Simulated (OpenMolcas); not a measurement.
**NH (imidogen): levels of theory compared**

We compute a comparison of 6 runs (UHF/3-21G, U-r2SCAN/3-21G, UM06-2X/3-21G, UPBE/3-21G, UPBE0/3-21G, ROMP2/3-21G) of NH (imidogen). 

The results are computed with OpenMolcas 26.06.

**1. The structure to begin with**

NH: 2 atoms, total charge 0, spin state triplet. As SMILES, `[NH]`. The N1–H2 distance was set to 1.295 Å, away from the relaxed value.

Bond lengths: N1–H2 1.295 Å.

**2. A single-point energy at UHF/3-21G (run 1)**

calc.input reads:

```
&GATEWAY
BasLib=$CurrDir
Coord
2
angstrom
N        0.000000       0.000000      -0.259090
H        0.000000       0.000000       1.036210
Basis=3-21G
Group=NoSym
&SEWARD
&SCF
UHF
Spin=3
Thresholds=1e-10 1e-07 1e-07 1e-05
PrOrbitals=1 1
```

The basis set 3-21G is read from a file made from the Basis Set Exchange's data (not shown).

Launch:

```console
$ export MOLCAS_MEM=1860
$ pymolcas calc.input > calc.log
```

Standard output:

```text
--- Start Module: gateway ---
[...]
--- Stop Module: gateway /rc=_RC_ALL_IS_WELL_ ---
--- Start Module: seward ---
[...]
      Basis functions           11
--- Stop Module: seward /rc=_RC_ALL_IS_WELL_ ---
--- Start Module: scf ---
[...]
       Convergence after  16 Iterations
[...]
::    Total SCF energy                                -54.6368579964
[...]
      Total spin, S                                     1.0326969572
[...]
      Total electronic charge=    8.000000
      Total            charge=   -0.000000
[...]
      Dipole Moment (debye):
      Origin of the operator (angstrom)=    0.0000    0.0000   -0.1721
                   X=  1.4200E-16               Y= -5.3842E-16               Z=  1.3105E+00           Total=  1.3105E+00
      Quadrupole Moment (debye*angstrom):
[...]
--- Stop Module: scf /rc=_RC_ALL_IS_WELL_ ---
[...]
```

Wall time 1.4 s (1 thread of Arm Neoverse V2, shared host); peak memory 0.37 GiB.

**3. A single-point energy at U-r2SCAN/3-21G (run 2)**

calc.inp reads:

```
>>> EXPORT MOLCAS_PRINT=2
&GATEWAY
BASLIB=$CurrDir
COORD
2
angstrom
N        0.000000       0.000000      -0.259090
H        0.000000       0.000000       1.036210
BASIS=3-21G
GROUP=NoSym
&SEWARD
GRIDINPUT
Grid=UltraFine
End of Grid
&SCF
UHF
SPIN=3
KSDFT=2
1.0 MGGA_X_R2SCAN
1.0 MGGA_C_R2SCAN
THRESHOLDS=1e-10 1e-07 1e-07 1e-05
PRORBITALS=1 1
```

The basis set 3-21G is read from a file made from the Basis Set Exchange's data (not shown).

Launch:

```console
$ export MOLCAS_MEM=1860
$ pymolcas calc.inp > calc.log
```

Standard output:

```text
--- Start Module: gateway ---
[...]
--- Stop Module: gateway /rc=_RC_ALL_IS_WELL_ ---
--- Start Module: seward ---
[...]
      Basis functions           11
--- Stop Module: seward /rc=_RC_ALL_IS_WELL_ ---
--- Start Module: scf ---
[...]
       Convergence after  14 Iterations
[...]
::    Total KS-DFT energy                             -54.8692365144
[...]
      Total spin, S                                     1.0074812814
[...]
      Total electronic charge=    8.000000
      Total            charge=   -0.000000
[...]
      Dipole Moment (debye):
      Origin of the operator (angstrom)=    0.0000    0.0000   -0.1721
                   X=  5.3519E-16               Y= -3.7946E-16               Z=  1.2260E+00           Total=  1.2260E+00
      Quadrupole Moment (debye*angstrom):
[...]
--- Stop Module: scf /rc=_RC_ALL_IS_WELL_ ---
[...]
```

Wall time 3.6 s (1 thread of Arm Neoverse V2, shared host); peak memory 0.37 GiB.

**4. A single-point energy at UM06-2X/3-21G (run 3)**

calc.inp reads:

```
&gateway
baslib = $CurrDir
coord
2
angstrom
N        0.000000       0.000000      -0.259090
H        0.000000       0.000000       1.036210
basis = 3-21G
group = NoSym
&seward
gridinput
Grid=UltraFine
End of Grid
&scf
uhf
spin = 3
ksdft = M062X
thresholds = 1e-10 1e-07 1e-07 1e-05
prorbitals = 1 1
```

The basis set 3-21G is read from a file made from the Basis Set Exchange's data (not shown).

Launch:

```console
$ export MOLCAS_MEM=1860
$ pymolcas calc.inp > calc.log
```

Standard output:

```text
--- Start Module: gateway ---
[...]
--- Stop Module: gateway /rc=_RC_ALL_IS_WELL_ ---
--- Start Module: seward ---
[...]
      Basis functions           11
--- Stop Module: seward /rc=_RC_ALL_IS_WELL_ ---
--- Start Module: scf ---
[...]
       Convergence after  14 Iterations
[...]
::    Total KS-DFT energy                             -54.8680003602
[...]
      Total spin, S                                     1.0063881968
[...]
      Total electronic charge=    8.000000
      Total            charge=   -0.000000
[...]
      Dipole Moment (debye):
      Origin of the operator (angstrom)=    0.0000    0.0000   -0.1721
                   X=  1.7103E-16               Y= -1.1301E-16               Z=  1.2697E+00           Total=  1.2697E+00
      Quadrupole Moment (debye*angstrom):
[...]
--- Stop Module: scf /rc=_RC_ALL_IS_WELL_ ---
[...]
```

It took 3.6 s on 1 thread of Arm Neoverse V2, shared host; peak memory 0.37 GiB.

Runs 4 to 5 aren't shown in full; the table further down has their settings and results.

**5. The energy at ROMP2/3-21G (run 6)**

calc.inp reads:

```
&GATEWAY
  BasLib
  $CurrDir
  Coord
  2
  angstrom
  N        0.000000       0.000000      -0.259090
  H        0.000000       0.000000       1.036210
  Basis
  3-21G
  Group
  NoSym

&SEWARD

&SCF
  UHF
  Spin
  3
  Thresholds
  1e-10 1e-07 1e-07 1e-05
  PrOrbitals
  1 1

&RASSCF
  FileOrb
  $Project.UnaOrb
  Spin
  3
  Nactel
  2 0 0
  Inactive
  3
  Ras2
  2
  OutOrbitals
  Canonical
  OrbListing
  Nothing

&CASPT2
  IPEA
  0.0
  Frozen
  1
```

The basis set 3-21G is read from a file made from the Basis Set Exchange's data (not shown).

Launch:

```console
$ export MOLCAS_MEM=1860
$ pymolcas calc.inp > calc.log
```

Standard output:

```text
--- Start Module: gateway ---
[...]
--- Stop Module: gateway /rc=_RC_ALL_IS_WELL_ ---
[...]
      Basis functions           11
[...]
       Convergence after  16 Iterations
[...]
::    Total SCF energy                                -54.6368579964
[...]
      Total spin, S                                     1.0326969572
[...]
--- Start Module: rasscf ---
[...]
      Number of active orbitals                  2
[...]
      Spin quantum number                      1.0
[...]
      Active orbitals                            2
[...]
      Number of CSFs                             1
[...]
      Number of root(s) required                 1
[...]
      Convergence after  6 iterations
[...]
      printout of CI-coefficients larger than  0.05 for root  1
      energy=     -54.629163
      conf/sym  11     Coeff  Weight
             1  uu   1.00000 1.00000
      Natural orbitals and occupation numbers for root  1
      sym 1:   1.000000   1.000000
      ************************************************************************************************************************
      *                                                    Final results                                                     *
[...]
::    RASSCF root number  1 Total energy:    -54.62916283
[...]
      Total electronic charge=    8.000000
      Total            charge=   -0.000000
[...]
      Dipole Moment (debye):
      Origin of the operator (angstrom)=    0.0000    0.0000   -0.1721
                   X=  9.7852E-17               Y= -5.6176E-16               Z=  1.3837E+00           Total=  1.3837E+00
      Quadrupole Moment (debye*angstrom):
[...]
--- Stop Module: rasscf /rc=_RC_ALL_IS_WELL_ ---
--- Start Module: caspt2 ---
[...]
 ###    WARNING: User changed nr of frozen orbitals.                         ###
 ###############################################################################
[...]
      E2 (Variational):          -0.0664734677
      Total energy:             -54.6956363014
[...]
      Reference weight:           0.97419
[...]
::    CASPT2 Root  1     Total energy:    -54.69563630
[...]
--- Stop Module: caspt2 /rc=_RC_ALL_IS_WELL_ ---
[...]
```

Run time: 2 s. Hardware: 1 thread of Arm Neoverse V2, shared host; peak memory 0.37 GiB.

**6. Overview of the runs**

```csv
run,level,integration grid,frozen core orbitals,energy (Eh),dipole moment (D),HOMO energy (eV),LUMO energy (eV),wall time
1,UHF/3-21G,–,–,-54.636858,1.31,-12.26,5.05,1.4 s
2,U-r2SCAN/3-21G,UltraFine,–,-54.869237,1.23,-7.85,-2.57,3.6 s
3,UM06-2X/3-21G,UltraFine,–,-54.868000,1.27,-10.34,-0.18,3.6 s
4,UPBE/3-21G,UltraFine,–,-54.826171,1.20,-7.03,-3.19,3 s
5,UPBE0/3-21G,UltraFine,–,-54.833091,1.29,-9.13,-1.43,2.9 s
6,ROMP2/3-21G,–,1,-54.695636,–,–,–,2 s
```

**7. What came out**

| quantity | value |
| --- | --- |
| run 6: total energy | -54.69564 Eh |

What this shows: Over runs 1, 2, 3, 4, 5 the dipole moment (its size) runs from 1.20 D (UPBE/3-21G) to 1.31 D (UHF/3-21G). Totals of different functionals can't be ranked against each other. All runs together took 17 s, the longest 3.6 s.
